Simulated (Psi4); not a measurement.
# C3H5NO (methoxyacetonitrile): MP3/cc-pVDZ

Aim: the vertical ionisation energy of C3H5NO (methoxyacetonitrile) at MP3/cc-pVDZ, from 2 runs. Input form: a Python script.

The calculation is run with Psi4 1.11.

2 further runs of the same task are left out: 2 set aside as unsound or not needed.

## 1. Starting point

C3H5NO: 10 atoms, total charge 0, spin state singlet. As SMILES, `COCC#N`. The coordinates come from a PBE0-D4/def2-TZVP relaxation. This is one conformer, not always the lowest.

Bond lengths: C1–O2 1.406 Å, O2–C3 1.395 Å, C3–C4 1.459 Å, C4–N5 1.148 Å, C1–H6 1.098 Å, C1–H7 1.089 Å, C1–H8 1.098 Å, C3–H9 1.101 Å, C3–H10 1.101 Å. Some angles: C1–O2–C3 111.6°, O2–C3–C4 109.6°, C3–C4–N5 178.2°, O2–C1–H6 111.4°, O2–C1–H7 107.0°, O2–C1–H8 111.4°, O2–C3–H9 111.7°, O2–C3–H10 111.7°, C4–C3–H9 108.2°, C4–C3–H10 108.2°.

## 2. The energy at MP3/cc-pVDZ

Input file c3h5no.xyz:

```xyz
10
C3H5NO
C      0.002500    -0.162100    -1.509400
O      0.669600    -0.111300    -0.272700
C     -0.217300     0.116000     0.780100
C      0.518300     0.160200     2.039200
N      1.066300     0.200800     3.047400
H     -0.510800     0.783800    -1.727000
H      0.758500    -0.341100    -2.272200
H     -0.733400    -0.976600    -1.534700
H     -0.975100    -0.679200     0.851800
H     -0.753400     1.070000     0.660800
```

Input file job.py:

```python
import psi4

psi4.set_memory('1600 MB')
psi4.set_num_threads(1)
psi4.set_output_file('run.log', False)

with open('c3h5no.xyz') as f:
    atoms = ''.join(f.readlines()[2:])
mol = psi4.geometry('0 1\n' + atoms + 'symmetry c1\nno_reorient\nno_com')

psi4.set_options({
    'basis': 'cc-pVDZ',
    'reference': 'rhf',
    'puream': True,
    'e_convergence': 1e-09,
    'd_convergence': 1e-08,
    'scf_type': 'pk',
    'num_frozen_docc': 5,
    'mp_type': 'conv',
})

e, wfn = psi4.energy('mp3', molecule=mol, return_wfn=True)
print('E =', round(e, 9))
```

On the command line:

```sh
$ python job.py
```

run.log:

```text
[...]
  Running in c1 symmetry.
[...]
  Nuclear repulsion =  157.940046966713766
[...]
  Multiplicity = 1
[...]
  Nalpha       = 19
  Nbeta        = 19
[...]
    Number of basis functions: 95
[...]
   @RHF iter   1:  -245.69648550767238   -9.89023e-01   4.65145e-03 DIIS/ADIIS
[...]
   @RHF iter  13:  -245.81128092151835   -2.44427e-12   4.46753e-09 DIIS
[...]
    Orbital Energies [Eh]
    ---------------------
    Doubly Occupied:
       1A    -20.591501     2A    -15.581509     3A    -11.344235
       4A    -11.301839     5A    -11.280482     6A     -1.421324
       7A     -1.226487     8A     -1.037089     9A     -0.924782
      10A     -0.739639    11A     -0.707128    12A     -0.689053
      13A     -0.603142    14A     -0.598624    15A     -0.553393
      16A     -0.519833    17A     -0.477227    18A     -0.472510
      19A     -0.447382
[...]
  @RHF Final Energy:  -245.81128092151835
   => Energetics <=
    Nuclear Repulsion Energy =            157.9400469667137656
    One-Electron Energy =                -646.4682932544144478
    Two-Electron Energy =                 242.7169653661823077
    Total Energy =                       -245.8112809215183461
[...]
 Multipole Moments:
 ------------------------------------------------------------------------------------
     Multipole            Electronic (a.u.)      Nuclear  (a.u.)        Total (a.u.)
 ------------------------------------------------------------------------------------
 L = 1.  Multiply by 2.5417464519 to convert [e a0] to [Debye]
 Dipole X            :        -24.7625084           23.4849494           -1.2775590
 Dipole Y            :         -1.9982980            1.9968736           -0.0014244
 Dipole Z            :        -44.9363680           43.4415911           -1.4947769
 Magnitude           :                                                    1.9663461
[...]
	SCS-MP2 Total Energy (a.u.)        :  -246.53821061941716
	SOS-MP2 Total Energy (a.u.)        :  -246.53151595158508
[...]
	SOS-PI-MP2 Total Energy (a.u.)     :  -246.58691864620559
[...]
	MP2 Total Energy (a.u.)            :  -246.55159995508134
[...]
	SCS-MP3 Total Energy (a.u.)        :  -246.54426092478235
[...]
	MP3 Total Energy (a.u.)            :  -246.57580117654206
[...]
```

Standard output:

```text
E = -246.575801177
```

Run time: 18 s. Hardware: 1 thread of AMD EPYC 7R13 (Zen 3), shared host; peak memory 0.69 GiB.

## 3. The doublet cation

Input file c3h5no.py:

```python
import psi4

psi4.set_memory('1600 MB')
psi4.set_num_threads(1)
psi4.core.set_output_file('psi4.out', False)

mol = psi4.geometry("""
1 2
C      0.002500    -0.162100    -1.509400
O      0.669600    -0.111300    -0.272700
C     -0.217300     0.116000     0.780100
C      0.518300     0.160200     2.039200
N      1.066300     0.200800     3.047400
H     -0.510800     0.783800    -1.727000
H      0.758500    -0.341100    -2.272200
H     -0.733400    -0.976600    -1.534700
H     -0.975100    -0.679200     0.851800
H     -0.753400     1.070000     0.660800
units angstrom
symmetry c1
no_reorient
no_com
""")

options = {'reference': 'uhf', 'puream': True, 'e_convergence': 1e-09, 'd_convergence': 1e-08, 'scf_type': 'pk', 'num_frozen_docc': 5, 'maxiter': 200, 'mp_type': 'conv'}
psi4.set_options(options)

result = psi4.energy('mp3/cc-pVDZ')
print(f'total energy {result:.8f} hartree = {result * 27.211386:.5f} eV')
```

On the command line:

```sh
$ python c3h5no.py
```

psi4.out:

```text
[...]
  Running in c1 symmetry.
[...]
  Nuclear repulsion =  157.940046966713766
[...]
  Multiplicity = 2
[...]
  Nalpha       = 19
  Nbeta        = 18
[...]
    Number of basis functions: 95
[...]
   @UHF iter   1:  -245.26558416152909   -5.58121e-01   5.23418e-03 ADIIS/DIIS
[...]
   @UHF iter  24:  -245.45315859281521   -2.61480e-12   6.73511e-09 DIIS
[...]
   @S^2 Observed:                7.666094979E-01
[...]
    Orbital Energies [Eh]
    ---------------------
    Alpha Occupied:
       1A    -21.049286     2A    -15.778371     3A    -11.599248
       4A    -11.557927     5A    -11.467661     6A     -1.850281
       7A     -1.416156     8A     -1.318909     9A     -1.207962
      10A     -1.105671    11A     -1.046997    12A     -1.008118
      13A     -0.888357    14A     -0.865772    15A     -0.818743
      16A     -0.815468    17A     -0.736824    18A     -0.660108
      19A     -0.651535
    Alpha Virtual:
      20A     -0.060640    21A     -0.026054    22A     -0.009138
      23A      0.010974    24A      0.043616    25A      0.047782
[...]
  @UHF Final Energy:  -245.45315859281521
   => Energetics <=
    Nuclear Repulsion Energy =            157.9400469667137656
    One-Electron Energy =                -636.4150649406667526
    Two-Electron Energy =                 233.0218593811377445
    Total Energy =                       -245.4531585928152140
  UHF NO Occupations:
  HONO-2 :   17  A 1.9977434
  HONO-1 :   18  A 1.9976768
[...]
 Multipole Moments:
 ------------------------------------------------------------------------------------
     Multipole            Electronic (a.u.)      Nuclear  (a.u.)        Total (a.u.)
 ------------------------------------------------------------------------------------
 L = 1.  Multiply by 2.5417464519 to convert [e a0] to [Debye]
 Dipole X            :        -24.3663416           23.4849494           -0.8813922
 Dipole Y            :         -2.0617368            1.9968736           -0.0648633
 Dipole Z            :        -45.1130156           43.4415911           -1.6714245
 Magnitude           :                                                    1.8906928
[...]
	SCS-MP2 Total Energy (a.u.)        :  -246.13941234134535
	SOS-MP2 Total Energy (a.u.)        :  -246.13382068353670
[...]
	SOS-PI-MP2 Total Energy (a.u.)     :  -246.18617930589988
[...]
	MP2 Total Energy (a.u.)            :  -246.15059565696265
[...]
	SCS-MP3 Total Energy (a.u.)        :  -246.14726483953592
[...]
	MP3 Total Energy (a.u.)            :  -246.18200564972489
[...]
```

The script printed:

```text
total energy -246.18200565 hartree = -6698.95358 eV
```

Run time: 31 s. Hardware: 1 thread of AMD EPYC 7R13 (Zen 3), shared host; peak memory 0.72 GiB.

## 4. Outcome

Level: MP3/cc-pVDZ, 5 core orbitals frozen.

| quantity | value |
| --- | --- |
| singlet C3H5NO: total energy | -246.57580 Eh |
| singlet C3H5NO: HOMO energy (Hartree–Fock orbitals) | -12.17 eV |
| singlet C3H5NO: LUMO energy (Hartree–Fock orbitals) | 4.18 eV |
| singlet C3H5NO: HOMO–LUMO gap (Hartree–Fock orbitals) | 16.36 eV |
| singlet C3H5NO: correlation energy (5 core orbitals frozen) | -764.5 mEh |
| doublet cation: total energy | -246.18201 Eh |
| doublet cation: HOMO energy (Hartree–Fock orbitals) (highest over α and β) | -17.73 eV |
| doublet cation: LUMO energy (Hartree–Fock orbitals) (lowest over α and β) | -7.03 eV |
| doublet cation: correlation energy (5 core orbitals frozen) | -728.8 mEh |
| doublet cation: ⟨S²⟩ of the reference determinant | 0.767 |
| vertical ionisation energy (to the doublet cation) | 10.716 eV |

**Reading.** The vertical ionisation energy comes to 10.72 eV (247 kcal/mol).
